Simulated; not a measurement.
We consider HgS (P3₂21, No. 154), described by BLYP (PAW).

Input:

Input:
```yaml
crystal:
  lattice:
    - [2.4769171636, -4.2901463735, 0.0]
    - [2.4769171636, 4.2901463735, 0.0]
    - [0.0, 0.0, 10.120757359]
  atoms:
    - { symbol: Hg, position: [0.8114805169, 0.0, 0.6666666667] }
    - { symbol: Hg, position: [0.0, 0.8114805169, 0.3333333333] }
    - { symbol: Hg, position: [0.1885194831, 0.1885194831, 0.0] }
    - { symbol: S, position: [0.3949943967, 0.0, 0.1666666667] }
    - { symbol: S, position: [0.0, 0.3949943967, 0.8333333333] }
    - { symbol: S, position: [0.6050056033, 0.6050056033, 0.5] }
basis:
  ecutwfc: 520
  ecutrho_ratio: 4
  xc_grid: 2
kpoints:
  mp_grid: { grid: [12, 12, 4] }
  band_path:
    path:
      - [0.0, 0.0, 0.0]
      - [0.071429, 0.0, 0.0]
      - [0.142857, 0.0, 0.0]
      - [0.214286, 0.0, 0.0]
      - [0.285714, 0.0, 0.0]
      - [0.357143, 0.0, 0.0]
      - [0.428571, 0.0, 0.0]
      - [0.5, 0.0, 0.0]
      - [0.444444, 0.111111, 0.0]
      - [0.388889, 0.222222, 0.0]
      - [0.333333, 0.333333, 0.0]
      - [0.291667, 0.291667, 0.0]
      - [0.25, 0.25, 0.0]
      - [0.208333, 0.208333, 0.0]
      - [0.166667, 0.166667, 0.0]
      - [0.125, 0.125, 0.0]
      - [0.083333, 0.083333, 0.0]
      - [0.041667, 0.041667, 0.0]
      - [0.0, 0.0, 0.25]
      - [0.0, 0.0, 0.5]
      - [0.071429, 0.0, 0.5]
      - [0.142857, 0.0, 0.5]
      - [0.214286, 0.0, 0.5]
      - [0.285714, 0.0, 0.5]
      - [0.357143, 0.0, 0.5]
      - [0.428571, 0.0, 0.5]
      - [0.5, 0.0, 0.5]
      - [0.444444, 0.111111, 0.5]
      - [0.388889, 0.222222, 0.5]
      - [0.333333, 0.333333, 0.5]
      - [0.291667, 0.291667, 0.5]
      - [0.25, 0.25, 0.5]
      - [0.208333, 0.208333, 0.5]
      - [0.166667, 0.166667, 0.5]
      - [0.125, 0.125, 0.5]
      - [0.083333, 0.083333, 0.5]
      - [0.041667, 0.041667, 0.5]
      - [0.5, 0.0, 0.25]
      - [0.333333, 0.333333, 0.25]
    npoints: 1
hamiltonian:
  xc: blyp
  dispersion: none
  pseudopotentials: { kind: paw }
scf:
  occupations: { method: fermi_dirac, width: 0.01 }
  convergence: { dr2_threshold: 0.0000000006 }
output:
  forces: true
  stress: true
  eigenvalues: true
  write_bands: true
```

Excerpt of the program's output:

```
Crystal: 6 atoms, lattice volume = 215.093 Å³
Basis set: ecut = 520 eV, 5803 PW (Γ), exchange–correlation on 80×80×160 points (8 copies of the dense FFT grid, shifted against one another)
Bands: 47, of which v1, the nominal top of the filled ones, is band 39 counted from 1 (38 counted from 0)
Symmetry: 6 space group operations
Space group: P3221 (ITA 154), of the structure as read, at distance tolerance 6.0e-5 Å
k-points: 69 of 576 (time reversal used)
Functional: x = b88, c = lyp
SCF iter   1: F=—  HF=-44243.611607 eV  |F-HF|=—  |Δ(HF+E_count)|=         —  Δρ=4.89e-3  dr2=6.16e-2
SCF iter   2: F=—  HF=-44243.596571 eV  |F-HF|=—  |Δ(HF+E_count)|=   1.50e-2  Δρ=1.59e-3  dr2=4.22e-3
  ...
SCF iter   8: F=—  HF=-44243.596058 eV  |F-HF|=—  |Δ(HF+E_count)|=   1.53e-8  Δρ=4.63e-7  dr2=7.89e-10
SCF iter   9: F=-44243.596058 eV  HF=-44243.596058 eV  |F-HF|=4.37e-11  |Δ(HF+E_count)|=   1.18e-9  Δρ=1.58e-7  dr2=8.85e-11
SCF 1 converged in 9 iterations: F = -44243.596058 eV  dr2 = 8.85e-11
SCF converged after 9 iterations
Free energy (F): -44243.596058 eV
Internal energy: -44243.596058 eV  (E = F + TS)
E sigma→0 (E₀):  -44243.596058 eV
Fermi energy:    4.788246 eV
--- Stress (GPa, compression-positive) ---
        0.001960       0.000000      -0.000000
       -0.000000       0.001960      -0.000000
       -0.000000       0.000000      -0.000474
  P = ⅓ Tr σ = 0.0011 GPa (0.011 kbar)
```

The PAW data were made under PBE, with the frozen cores regenerated for BLYP in this run.

Note: this is cinnabar in the cell that BLYP itself gives, which is far larger than the measured one, mostly across the Hg–S chains. BLYP without a dispersion correction hardly binds the chains to each other, so the near-zero stress doesn't mean a realistic volume.

Cost on a shared machine: around 60 core-seconds (rough).
